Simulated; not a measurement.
fcc Pd: collinear magnetic orders (afm, fm, nm) were started and relaxed (plane waves, PAW, no spin–orbit coupling) with r²SCAN; HSE06 on the r²SCAN cell.

Task: Which order lies lowest at each level, and by how much?

Result: Energies above the lowest order that was run (meV/atom):

```json
[
 {"level": "r²SCAN", "fm": "0.0", "nm": "9.0", "lowest": "fm"},
 {"level": "HSE06 on the r²SCAN cell", "fm": "0.0", "nm": "55.4", "lowest": "fm"}
]
```

No energy is listed for the afm start; orders beyond these three were not searched, and differences under about 1 meV/atom are too close to call.

Note: real Pd is a paramagnet without magnetic order, so the ferromagnetic ground state is a failure of both functionals here. Hybrids on metals are also sensitive to the k mesh, so the size of the HSE06 difference is uncertain.

The program is a code for electronic structure.
